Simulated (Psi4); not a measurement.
**C2H2S (ethynethiol) at TPSSh/def2-SVPD**

What is the vertical ionisation energy of C2H2S (ethynethiol) at TPSSh/def2-SVPD? 

Program for the calculation: Psi4 1.11.

1 further run of the same task is left out (set aside as unsound or not needed).

## 1. The structure to begin with

C2H2S: 5 atoms, total charge 0, spin state singlet. SMILES: `C#CS`. The coordinates come from a PBE0-D4/def2-TZVP relaxation.

Bond lengths: C1–C2 1.204 Å, C2–S3 1.679 Å, C1–H4 1.064 Å, S3–H5 1.346 Å. Angles: C1–C2–S3 175.2°, C2–C1–H4 179.3°, C2–S3–H5 96.7°.

## 2. A single-point energy at TPSSh/def2-SVPD

input.json reads:

```json
{
 "schema_name": "qcschema_input",
 "schema_version": 1,
 "molecule": {
  "schema_name": "qcschema_molecule",
  "schema_version": 2,
  "symbols": ["C", "C", "S", "H", "H"],
  "geometry": [-2.26162423, -0.64628633, 0.00359048, 0.00132281, -0.42273173, 0.04932185, 3.17266119, -0.37340988, 0.15760316, -4.26473392, -0.8190073, -0.04119603, 3.44667148, 2.12235141, -0.24755412],
  "molecular_charge": 0,
  "molecular_multiplicity": 1,
  "fix_symmetry": "c1"
 },
 "driver": "energy",
 "model": {
  "method": "tpssh",
  "basis": "def2-SVPD"
 },
 "keywords": {
  "puream": true,
  "e_convergence": 1e-09,
  "d_convergence": 1e-08,
  "scf_type": "pk",
  "dft_radial_points": 99,
  "dft_spherical_points": 590,
  "scf_properties": ["DIPOLE", "MAYER_INDICES", "QUADRUPOLE"]
 }
}
```

Started as:

```console
$ psi4 --qcschema input.json -n 1 --memory 1600MB
```

stdout:

```text
[...]
  Running in c1 symmetry.
[...]
  Nuclear repulsion =   78.999381590977592
[...]
  Multiplicity = 1
[...]
  Nalpha       = 15
  Nbeta        = 15
[...]
    Number of basis functions: 83
[...]
   @RKS iter   1:  -475.14585191115543   -1.02514e-01   7.30330e-03 ADIIS/DIIS
[...]
   @RKS iter  11:  -475.37026014198449   -8.12861e-12   7.25064e-09 DIIS
[...]
    Orbital Energies [Eh]
    ---------------------
    Doubly Occupied:
       1A    -88.750782     2A    -10.154110     3A    -10.135509
       4A     -7.912475     5A     -5.869983     6A     -5.865658
       7A     -5.858777     8A     -0.796257     9A     -0.703136
      10A     -0.528798    11A     -0.475190    12A     -0.392643
      13A     -0.336323    14A     -0.281088    15A     -0.234206
[...]
  @RKS Final Energy:  -475.37026014198449
   => Energetics <=
    Nuclear Repulsion Energy =             78.9993815909775918
    One-Electron Energy =                -809.2145788594496025
    Two-Electron Energy =                 288.4508451622642724
    DFT Exchange-Correlation Energy =     -33.6059080357767215
    Empirical Dispersion Energy =           0.0000000000000000
    VV10 Nonlocal Energy =                  0.0000000000000000
    Total Energy =                       -475.3702601419844882
[...]
 Multipole Moments:
 ------------------------------------------------------------------------------------
     Multipole            Electronic (a.u.)      Nuclear  (a.u.)        Total (a.u.)
 ------------------------------------------------------------------------------------
 L = 1.  Multiply by 2.5417464519 to convert [e a0] to [Debye]
 Dipole X            :          1.5632889           -1.6366175           -0.0733286
 Dipole Y            :         -0.7331435            1.0482953            0.3151517
 Dipole Z            :          0.1793323           -0.2344416           -0.0551093
 Magnitude           :                                                    0.3282297
 L = 2.  Multiply by 1.3450342976 to convert [e a0^2] to [Debye ang]
 Quadrupole XX       :       -192.5507124          177.7755419          -14.7751705
 Quadrupole XY       :        -12.5881196           14.0058464            1.4177269
[...]
```

The result, in JSON:

```text
{
 "driver": "energy",
 "model": {
  "method": "tpssh",
  "basis": "def2-SVPD"
 },
 "success": true,
 "return_result": -475.3702601419845,
 "properties": {
  "calcinfo_nbasis": 83,
  "calcinfo_nmo": 83,
  "calcinfo_nalpha": 15,
  "calcinfo_nbeta": 15,
  "calcinfo_natom": 5,
  "nuclear_repulsion_energy": 78.99938159097759,
  "return_energy": -475.3702601419845,
  "scf_one_electron_energy": -809.2145788594496,
  "scf_two_electron_energy": 288.4508451622643,
  "scf_xc_energy": -33.60590803577672,
  "scf_dipole_moment": [-0.07332861398895263, 0.31515174818243197, -0.05510934613729157],
  "scf_total_energy": -475.3702601419845,
  "scf_iterations": 11
 }
}
```

It took 56 s on 1 thread of AMD EPYC 7R43 (Zen 3), shared host; peak memory 1.1 GiB.

## 3. The doublet cation: energy and gradient at UTPSSh/def2-SVPD

calc.dat reads:

```
memory 1600 MB

molecule m {
  1 2
  C     -2.26162423    -0.64628633     0.00359048
  C      0.00132281    -0.42273173     0.04932185
  S      3.17266119    -0.37340988     0.15760316
  H     -4.26473392    -0.81900730    -0.04119603
  H      3.44667148     2.12235141    -0.24755412
  units au
  symmetry c1
}

set {
  reference            uks
  puream               true
  e_convergence        1e-09
  d_convergence        1e-08
  scf_type             pk
  dft_radial_points    99
  dft_spherical_points 590
  maxiter              100
}

result, w = gradient('tpssh/def2-SVPD', return_wfn=True)
oeprop(w, 'LOWDIN_CHARGES', 'WIBERG_LOWDIN_INDICES', 'MAYER_INDICES', title='TPSSH')
```

Started as:

```console
$ psi4 -i calc.dat -o calc.out -n 1
```

calc.out:

```text
[...]
  Running in c1 symmetry.
[...]
  Nuclear repulsion =   78.999381590977592
[...]
  Multiplicity = 2
[...]
  Nalpha       = 15
  Nbeta        = 14
[...]
    Number of basis functions: 83
[...]
   @UKS iter   1:  -474.81374937801621    2.29589e-01   6.89774e-03 ADIIS/DIIS
[...]
   @UKS iter  15:  -475.03047212540048   -2.55795e-12   4.26400e-09 DIIS
[...]
   @S^2 Observed:                7.625328955E-01
[...]
    Orbital Energies [Eh]
    ---------------------
    Alpha Occupied:
       1A    -89.054425     2A    -10.433816     3A    -10.430153
       4A     -8.212553     5A     -6.167689     6A     -6.167162
       7A     -6.162554     8A     -1.078156     9A     -0.993332
      10A     -0.787281    11A     -0.740134    12A     -0.659152
      13A     -0.622891    14A     -0.547232    15A     -0.529546
    Alpha Virtual:
      16A     -0.271087    17A     -0.245462    18A     -0.219222
      19A     -0.202696    20A     -0.132717    21A     -0.109705
      22A     -0.095865    23A     -0.095534    24A     -0.085894
      25A     -0.079153    26A     -0.045158    27A     -0.023203
[...]
  @UKS Final Energy:  -475.03047212540048
   => Energetics <=
    Nuclear Repulsion Energy =             78.9993815909775918
    One-Electron Energy =                -800.8046065432514524
    Two-Electron Energy =                 280.1013594645073681
    DFT Exchange-Correlation Energy =     -33.3266066376340007
    Empirical Dispersion Energy =           0.0000000000000000
    VV10 Nonlocal Energy =                  0.0000000000000000
    Total Energy =                       -475.0304721254004789
[...]
 Multipole Moments:
 ------------------------------------------------------------------------------------
     Multipole            Electronic (a.u.)      Nuclear  (a.u.)        Total (a.u.)
 ------------------------------------------------------------------------------------
 L = 1.  Multiply by 2.5417464519 to convert [e a0] to [Debye]
 Dipole X            :          1.1764401           -1.6366175           -0.4601775
 Dipole Y            :         -0.6477842            1.0482953            0.4005111
 Dipole Z            :          0.1509415           -0.2344416           -0.0835001
 Magnitude           :                                                    0.6157473
[...]
  -Total Gradient:
     Atom            X                  Y                   Z
    ------   -----------------  -----------------  -----------------
       1        0.053159173490     0.005291344373     0.001071911205
       2       -0.090318243578    -0.007257470275    -0.002109247824
       3        0.025214838189     0.011939269237    -0.001058891407
       4        0.013240758980     0.001388748545     0.000253376584
       5       -0.001294071047    -0.011362136321     0.001842984457
[...]
```

It took 2.3 min on 1 thread of AMD EPYC 7R43 (Zen 3), shared host; peak memory 1.1 GiB.

## 4. Results

At TPSSh/def2-SVPD:

```
                                          quantity          value
                       singlet C2H2S: total energy  -475.37026 Eh
                      singlet C2H2S: dipole moment         0.83 D
                        singlet C2H2S: HOMO energy       -6.37 eV
                        singlet C2H2S: LUMO energy       -0.73 eV
                      singlet C2H2S: HOMO–LUMO gap        5.64 eV
                      doublet cation: total energy  -475.03047 Eh
doublet cation: HOMO energy (highest over α and β)      -14.41 eV
 doublet cation: LUMO energy (lowest over α and β)      -12.13 eV
                              doublet cation: ⟨S²⟩          0.763
          doublet cation: largest force on an atom     4.661 eV/Å
vertical ionisation energy (to the doublet cation)       9.246 eV
```

In words: Removing an electron at fixed nuclei costs 9.25 eV (892 kJ/mol). The negative HOMO energy of the first species, 6.37 eV, lies 2.87 eV below that difference.
